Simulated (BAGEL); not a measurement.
# PBE0/def2-SVP (density fitting with qzvpp-jkfit) run of [C2H7N2]+ (SMILES [H]/N=C/C[NH3+])

Aim: the energy change on altering one bond length of [C2H7N2]+ at PBE0/def2-SVP (density fitting with qzvpp-jkfit), from 2 runs. 

The calculation is run with BAGEL 1.2.2.

### 1 Starting point

The species is [C2H7N2]+ (11 atoms), meant as a singlet with charge +1. SMILES: `[H]/N=C/C[NH3+]`. The coordinates come from a GFN2-xTB relaxation. This is one conformer, not always the lowest.

Bond lengths: N1–C2 1.255 Å, C2–C3 1.509 Å, C3–N4 1.478 Å, N1–H5 1.012 Å, C2–H6 1.085 Å, C3–H7 1.092 Å, C3–H8 1.092 Å, N4–H9 1.020 Å, N4–H10 1.020 Å, N4–H11 1.126 Å. Some angles: N1–C2–C3 114.1°, C2–C3–N4 105.1°, N1–C2–H6 127.8°, C3–C2–H6 118.1°, C2–N1–H5 120.5°, C2–C3–H7 110.1°, C2–C3–H8 109.9°, N4–C3–H7 112.1°, N4–C3–H8 112.0°, C3–N4–H9 114.2°.

### 2 A single-point energy at PBE0/def2-SVP (density fitting with qzvpp-jkfit)

The input, calc.json:

```json
{ "bagel": [

{
  "title": "molecule",
  "basis": "svp",
  "df_basis": "qzvpp-jkfit",
  "angstrom": "true",
  "geometry": [
    { "atom": "N", "xyz": [   -1.326940,    0.755510,    0.119530 ] },
    { "atom": "C", "xyz": [   -0.211900,    1.051770,   -0.374770 ] },
    { "atom": "C", "xyz": [    0.823580,   -0.040420,   -0.258810 ] },
    { "atom": "N", "xyz": [    0.138840,   -1.147390,    0.441340 ] },
    { "atom": "H", "xyz": [   -2.092090,    1.417390,    0.094900 ] },
    { "atom": "H", "xyz": [    0.075280,    1.979070,   -0.859020 ] },
    { "atom": "H", "xyz": [    1.690530,    0.323080,    0.296560 ] },
    { "atom": "H", "xyz": [    1.166590,   -0.334530,   -1.252920 ] },
    { "atom": "H", "xyz": [    0.056600,   -2.002370,   -0.109400 ] },
    { "atom": "H", "xyz": [    0.535810,   -1.371340,    1.354380 ] },
    { "atom": "H", "xyz": [   -0.856310,   -0.630760,    0.548210 ] }
  ]
},
{ "title": "ks", "xc_func": "pbe0", "charge": 1 },
{ "title": "print", "file": "orbitals.molden", "orbitals": "true" }

]}
```

Started as:

```console
BAGEL_NUM_THREADS=1 BAGEL calc.json > calc.out
```

Output:

```text
* using 1 threads per process

  ===============================================================
  ===============================================================

  *** Geometry ***

  { "atom" : "N", "xyz" : [     -2.507553,      1.427707,      0.225879 ] },
  { "atom" : "C", "xyz" : [     -0.400433,      1.987557,     -0.708213 ] },
  { "atom" : "C", "xyz" : [      1.556341,     -0.076383,     -0.489080 ] },
  { "atom" : "N", "xyz" : [      0.262370,     -2.168253,      0.834012 ] },
  { "atom" : "H", "xyz" : [     -3.953477,      2.678479,      0.179335 ] },
  { "atom" : "H", "xyz" : [      0.142259,      3.739900,     -1.623313 ] },
  { "atom" : "H", "xyz" : [      3.194639,      0.610533,      0.560417 ] },
  { "atom" : "H", "xyz" : [      2.204536,     -0.632170,     -2.367676 ] },
  { "atom" : "H", "xyz" : [      0.106958,     -3.783931,     -0.206736 ] },
  { "atom" : "H", "xyz" : [      1.012534,     -2.591457,      2.559407 ] },
  { "atom" : "H", "xyz" : [     -1.618191,     -1.191964,      1.035967 ] },

  Number of auxiliary basis functions:      430

  Since a DF basis is specified, we compute 2- and 3-index integrals:
    o Being stored without compression. Storage requirement is 0.028 GB

  Number of basis functions:       91
  Number of electrons      :       33

    * METHOD: MOLECULE                             0.48

  *** Kohn-Sham DFT ***

    * Removing 21390 points whose weight is below 1.00e-10
    * Grid points: 142576

  === Nuclear Repulsion ===
   132.0659361563

       - DIIS with orbital gradients will be used.

  === KS iteration (pbe0 / svp) ===
      0       -162.22526731          0.13857647           0.81
      1       -159.49770716          0.14604688           0.94
      2       -169.18359469          0.15263102           0.89
      3       -186.34123653          0.06921993           1.10
      4       -188.21826612          0.04626576           1.06
      5       -189.10845154          0.02127428           0.97
      6       -189.19900669          0.01537652           0.92
      7       -189.29598290          0.00539885           0.73
      8       -189.30862654          0.00138468           0.73
      9       -189.30940113          0.00051533           0.85
     10       -189.30952942          0.00006079           0.75
     11       -189.30952987          0.00005098           0.99
     12       -189.30953100          0.00001472           0.91
     13       -189.30953108          0.00000377           1.00
     14       -189.30953109          0.00000094           1.00
     15       -189.30953109          0.00000054           0.93
     16       -189.30953109          0.00000013           0.85
     17       -189.30953109          0.00000002           0.88
     18       -189.30953109          0.00000001           0.95
     19       -189.30953109          0.00000000           0.93
    * SCF iteration converged.

    * Permanent dipole moment:
           (   -0.469583,     0.611665,    -0.107353) a.u.

    * METHOD: KS                                  20.31

    * METHOD: PRINT                                0.02

  ===============================================================
```

Run time: 21 s. Hardware: 1 thread of Intel Xeon at 2.50GHz (Skylake/Cascade Lake), shared host; peak memory 0.56 GiB.

### 3 The distorted shape

The input, dft.json:

```json
{ "bagel" : [

{
  "title" : "molecule",
  "basis" : "svp",
  "df_basis" : "qzvpp-jkfit",
  "angstrom" : true,
  "geometry" : [
    { "atom" : "N", "xyz" : [      -1.601362,       0.990810,       0.914858 ] },
    { "atom" : "C", "xyz" : [      -0.486322,       1.287070,       0.420558 ] },
    { "atom" : "C", "xyz" : [       0.549158,       0.194880,       0.536518 ] },
    { "atom" : "N", "xyz" : [      -0.135582,      -0.912090,       1.236668 ] },
    { "atom" : "H", "xyz" : [      -2.366512,       1.652690,       0.890228 ] },
    { "atom" : "H", "xyz" : [      -0.199142,       2.214370,      -0.063692 ] },
    { "atom" : "H", "xyz" : [       1.416108,       0.558380,       1.091888 ] },
    { "atom" : "H", "xyz" : [       1.166590,      -0.334530,      -1.252920 ] },
    { "atom" : "H", "xyz" : [      -0.217822,      -1.767070,       0.685928 ] },
    { "atom" : "H", "xyz" : [       0.261388,      -1.136040,       2.149708 ] },
    { "atom" : "H", "xyz" : [      -1.130732,      -0.395460,       1.343538 ] }
  ]
},

{ "title" : "ks", "xc_func" : "pbe0", "charge" : 1 },

{ "title" : "print", "file" : "orbitals.molden", "orbitals" : true }

]}
```

Started as:

```console
BAGEL_NUM_THREADS=1 BAGEL dft.json > dft.out
```

Output:

```text
* using 1 threads per process

  ===============================================================
  ===============================================================

  *** Geometry ***

  { "atom" : "N", "xyz" : [     -3.026136,      1.872360,      1.728831 ] },
  { "atom" : "C", "xyz" : [     -0.919015,      2.432210,      0.794739 ] },
  { "atom" : "C", "xyz" : [      1.037758,      0.368270,      1.013872 ] },
  { "atom" : "N", "xyz" : [     -0.256213,     -1.723600,      2.336964 ] },
  { "atom" : "H", "xyz" : [     -4.472060,      3.123131,      1.682287 ] },
  { "atom" : "H", "xyz" : [     -0.376324,      4.184553,     -0.120360 ] },
  { "atom" : "H", "xyz" : [      2.676056,      1.055185,      2.063369 ] },
  { "atom" : "H", "xyz" : [      2.204536,     -0.632170,     -2.367676 ] },
  { "atom" : "H", "xyz" : [     -0.411624,     -3.339278,      1.296216 ] },
  { "atom" : "H", "xyz" : [      0.493952,     -2.146804,      4.062359 ] },
  { "atom" : "H", "xyz" : [     -2.136774,     -0.747311,      2.538919 ] },

  Number of auxiliary basis functions:      430

  Since a DF basis is specified, we compute 2- and 3-index integrals:
    o Being stored without compression. Storage requirement is 0.028 GB

  Number of basis functions:       91
  Number of electrons      :       33

    * METHOD: MOLECULE                             0.53

  *** Kohn-Sham DFT ***

    * Removing 20431 points whose weight is below 1.00e-10
    * Grid points: 143535

  === Nuclear Repulsion ===
   129.4733854290

       - DIIS with orbital gradients will be used.

  === KS iteration (pbe0 / svp) ===
      0       -162.05353879          0.12664618           0.86
      1       -152.13968610          0.14537615           0.86
      2       -163.41867614          0.15885433           0.79
      3       -185.82163148          0.07010007           0.99
      4       -185.17227522          0.08379728           0.98
      5       -188.48465063          0.03462495           1.01
      6       -188.86429296          0.02363694           0.86
      7       -189.06621444          0.01372715           0.95
      8       -189.16181621          0.00501816           1.01
      9       -189.17824256          0.00235441           0.76
     10       -189.18105266          0.00046312           0.82
     11       -189.18116440          0.00016041           0.96
     12       -189.18117854          0.00003595           0.81
     13       -189.18117920          0.00000929           0.88
     14       -189.18117919          0.00001102           0.87
     15       -189.18117924          0.00000326           0.89
     16       -189.18117925          0.00000113           0.84
     17       -189.18117925          0.00000027           0.81
     18       -189.18117925          0.00000021           0.89
     19       -189.18117925          0.00000004           0.94
     20       -189.18117925          0.00000001           0.95
    * SCF iteration converged.

    * Permanent dipole moment:
           (   -0.460230,     0.647763,    -0.072876) a.u.

    * METHOD: KS                                  21.08

    * METHOD: PRINT                                0.02

  ===============================================================
```

Wall time 22 s (1 thread of Intel Xeon at 2.50GHz (Skylake/Cascade Lake), shared host); peak memory 0.56 GiB.

### 4 Results

At PBE0/def2-SVP (density fitting with qzvpp-jkfit):

| quantity | value |
| --- | --- |
| first shape: total energy | -189.30953 Eh |
| first shape: HOMO energy | -13.86 eV |
| first shape: LUMO energy | -5.61 eV |
| first shape: HOMO–LUMO gap | 8.26 eV |
| distorted shape: total energy | -189.18118 Eh |
| distorted shape: HOMO energy | -13.52 eV |
| distorted shape: LUMO energy | -7.62 eV |
| distorted shape: HOMO–LUMO gap | 5.90 eV |
| energy change with the C3–H8 bond stretched from 1.092 to 1.966 Å | 3.493 eV |

In words: With the C3–H8 bond stretched from 1.092 to 1.966 Å the energy rises by 3.49 eV (81 kcal/mol). The first shape isn't relaxed at this level, so the change isn't measured from a minimum.
